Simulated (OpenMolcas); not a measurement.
# A workflow on H3NO (hydroxylamine)

We compute the energy (HF/ANO-R0), then the energy (CASSCF(4,4)/ANO-R2), then the energy (CASPT2(4,4)/ANO-R2) of H3NO (hydroxylamine). 

The calculation is run with OpenMolcas 26.06.

### Step 1. The structure to begin with

H3NO has 5 atoms, charge 0, and is taken as a singlet. SMILES: `NO`. The coordinates come from a GFN2-xTB relaxation. This is one conformer, not always the lowest.

Bond lengths: N1–O2 1.432 Å, N1–H3 1.020 Å, N1–H4 1.020 Å, O2–H5 0.966 Å. Angles: N1–O2–H5 105.0°, O2–N1–H3 105.6°, O2–N1–H4 105.6°, H3–N1–H4 107.4°.

### Step 2. A single-point energy at HF/ANO-R0 (sfX2C) (run 1)

step1.inp reads:

```
* H3NO Hartree-Fock

&GATEWAY
  COORD
  5
  bohr
  N     -0.33809090    -0.69247124    -0.59133310
  O      0.70246789     1.27414784     0.94818898
  H     -0.30570100    -2.27927427     0.50126875
  H     -2.18582731    -0.21601459    -0.85910729
  H      2.12715131     1.91359337     0.00100155
  BASIS=ANO-R0
  GROUP=NoSym

&SEWARD

&SCF
  PRORBITALS=0
```

Launch:

```
$ export MOLCAS_MEM=1860
$ pymolcas step1.inp > step1.log
```

Standard output:

```text
--- Start Module: gateway ---
[...]
--- Stop Module: gateway /rc=_RC_ALL_IS_WELL_ ---
--- Start Module: seward ---
[...]
      Basis functions           13
--- Stop Module: seward /rc=_RC_ALL_IS_WELL_ ---
--- Start Module: scf ---
[...]
       Convergence after  10 Iterations
[...]
::    Total SCF energy                               -130.5942976702
[...]
      Total spin, S                                     0.0000000000
[...]
      Total electronic charge=   18.000000
      Total            charge=   -0.000000
[...]
      Dipole Moment (debye):
      Origin of the operator (angstrom)=    0.0983    0.1618    0.1046
                   X= -1.2581E-01               Y= -9.6733E-02               Z=  6.5690E-02           Total=  1.7176E-01
      Quadrupole Moment (debye*angstrom):
[...]
--- Stop Module: scf /rc=_RC_ALL_IS_WELL_ ---
[...]
```

Wall time 1.7 s (1 thread of Arm Neoverse V1, shared host); peak memory 0.38 GiB.

### Step 3. The energy at CASSCF(4,4)/ANO-R2 (sfX2C, RICD fitting) (run 2)

step2.input reads:

```
* H3NO CASSCF

&GATEWAY
  Coord
  5
  bohr
  N     -0.33809090    -0.69247124    -0.59133310
  O      0.70246789     1.27414784     0.94818898
  H     -0.30570100    -2.27927427     0.50126875
  H     -2.18582731    -0.21601459    -0.85910729
  H      2.12715131     1.91359337     0.00100155
  Basis = ANO-R0
  Group = NoSym

&SEWARD

&RASSCF
  FileOrb = $CurrDir/step1.ScfOrb
  Spin = 1
  Nactel = 4 0 0
  Inactive = 7
  Ras2 = 4
  OrbListing = Nothing
>>> COPY $Project.RunFile RUNFIL1
>>> COPY $Project.RasOrb INPORB

&GATEWAY
  Coord
  5
  bohr
  N     -0.33809090    -0.69247124    -0.59133310
  O      0.70246789     1.27414784     0.94818898
  H     -0.30570100    -2.27927427     0.50126875
  H     -2.18582731    -0.21601459    -0.85910729
  H      2.12715131     1.91359337     0.00100155
  Basis = ANO-R2
  Group = NoSym
  RICD

&SEWARD
>>> COPY $Project.RunFile RUNFIL2

&EXPBAS

&RASSCF
  FileOrb = $Project.ExpOrb
  Spin = 1
  Nactel = 4 0 0
  Inactive = 7
  Ras2 = 4
  OrbListing = Nothing
  OrbAppear = Compact
```

Launch:

```
$ export MOLCAS_MEM=1860
$ pymolcas step2.input > step2.log
```

Standard output:

```text
--- Start Module: gateway ---
[...]
--- Stop Module: gateway /rc=_RC_ALL_IS_WELL_ ---
[...]
      Basis functions           13
[...]
      Number of active orbitals                  4
[...]
      Spin quantum number                      0.0
[...]
      Active orbitals                            4
[...]
      Number of CSFs                            20
[...]
      Number of root(s) required                 1
[...]
      Convergence after 18 iterations
[...]
      printout of CI-coefficients larger than  0.05 for root  1
      energy=    -130.653735
      conf/sym  1111     Coeff  Weight
             1  2200  -0.98049 0.96135
             8  2002   0.10286 0.01058
            12  0220   0.13857 0.01920
      Natural orbitals and occupation numbers for root  1
      sym 1:   1.953062   1.968695   0.047226   0.031018
      ************************************************************************************************************************
      *                                                    Final results                                                     *
[...]
::    RASSCF root number  1 Total energy:   -130.65373477
[...]
      Basis functions          108
[...]
--- Start Module: expbas ---
[...]
--- Stop Module: expbas /rc=_RC_ALL_IS_WELL_ ---
--- Start Module: rasscf ---
[...]
      Convergence after 18 iterations
[...]
      Natural orbitals and occupation numbers for root  1
      sym 1:   1.962009   1.977035   0.038141   0.022814
      ************************************************************************************************************************
      *                                                    Final results                                                     *
[...]
::    RASSCF root number  1 Total energy:   -131.19285722
[...]
      Total electronic charge=   18.000000
      Total            charge=   -0.000000
[...]
      Dipole Moment (debye):
      Origin of the operator (angstrom)=    0.0983    0.1618    0.1046
                   X= -3.2395E-01               Y= -4.8975E-01               Z= -2.5071E-01           Total=  6.3848E-01
      Quadrupole Moment (debye*angstrom):
[...]
--- Stop Module: rasscf /rc=_RC_ALL_IS_WELL_ ---
[...]
```

It took 13 s on 1 thread of Arm Neoverse V1, shared host; peak memory 0.38 GiB.

### Step 4. A single-point energy at CASPT2(4,4)/ANO-R2 (sfX2C, RICD fitting, ipea shift 0.25 Eh, pt2 variant SS) (run 3)

step3.input reads:

```
&GATEWAY
Coord
5
bohr
N     -0.33809090    -0.69247124    -0.59133310
O      0.70246789     1.27414784     0.94818898
H     -0.30570100    -2.27927427     0.50126875
H     -2.18582731    -0.21601459    -0.85910729
H      2.12715131     1.91359337     0.00100155
Basis
ANO-R2
Group
NoSym
RICD
&SEWARD
&RASSCF
FileOrb
$CurrDir/step2.RasOrb
Spin
1
Nactel
4 0 0
Inactive
7
Ras2
4
OrbListing
Nothing
OrbAppear
Compact
&CASPT2
Imaginary
0.2
```

Launch:

```
$ export MOLCAS_MEM=1860
$ pymolcas step3.input > step3.log
```

Standard output:

```text
--- Start Module: gateway ---
[...]
--- Stop Module: gateway /rc=_RC_ALL_IS_WELL_ ---
[...]
      Basis functions          108
[...]
--- Start Module: rasscf ---
[...]
      Number of active orbitals                  4
[...]
      Spin quantum number                      0.0
[...]
      Active orbitals                            4
[...]
      Number of CSFs                            20
[...]
      Number of root(s) required                 1
[...]
      Convergence after  4 iterations
[...]
      printout of CI-coefficients larger than  0.05 for root  1
      energy=    -131.192857
      conf/sym  1111     Coeff  Weight
             1  2200  -0.98478 0.96978
             8  2002   0.09364 0.00877
            12  0220   0.12838 0.01648
      Natural orbitals and occupation numbers for root  1
      sym 1:   1.962010   1.977035   0.038141   0.022814
      ************************************************************************************************************************
      *                                                    Final results                                                     *
[...]
::    RASSCF root number  1 Total energy:   -131.19285722
[...]
      Total electronic charge=   18.000000
      Total            charge=   -0.000000
[...]
      Dipole Moment (debye):
      Origin of the operator (angstrom)=    0.0983    0.1618    0.1046
                   X= -3.2395E-01               Y= -4.8975E-01               Z= -2.5072E-01           Total=  6.3848E-01
      Quadrupole Moment (debye*angstrom):
[...]
--- Stop Module: rasscf /rc=_RC_ALL_IS_WELL_ ---
[...]
--- Start Module: caspt2 ---
[...]
      E2 (Variational):          -0.4115010803
      Total energy:            -131.6043583047
[...]
      Reference weight:           0.90935
[...]
::    CASPT2 Root  1     Total energy:   -131.60435830
[...]
--- Stop Module: caspt2 /rc=_RC_ALL_IS_WELL_ ---
[...]
```

Run time: 8.7 s. Hardware: 1 thread of Arm Neoverse V1, shared host; peak memory 0.13 GiB.

### Step 5. Results

| quantity | value |
| --- | --- |
| run 1, HF/ANO-R0: total energy | -130.59430 Eh |
| run 1, HF/ANO-R0: dipole moment | 0.17 D |
| run 1, HF/ANO-R0: HOMO energy | -10.09 eV |
| run 1, HF/ANO-R0: LUMO energy | 6.09 eV |
| run 1, HF/ANO-R0: HOMO–LUMO gap | 16.18 eV |
| run 2, CASSCF(4,4)/ANO-R2: total energy | -131.19286 Eh |
| run 2, CASSCF(4,4)/ANO-R2: dipole moment (CASSCF density) | 0.64 D |
| run 3, CASPT2(4,4)/ANO-R2: total energy | -131.60436 Eh |
| run 3, CASPT2(4,4)/ANO-R2: dipole moment (CASSCF density) | 0.64 D |

What this shows: Mulliken charges (run 3, CASPT2(4,4)/ANO-R2) of the CASSCF density run from -0.30 on O2 to +0.21 on H5; they depend strongly on the basis.
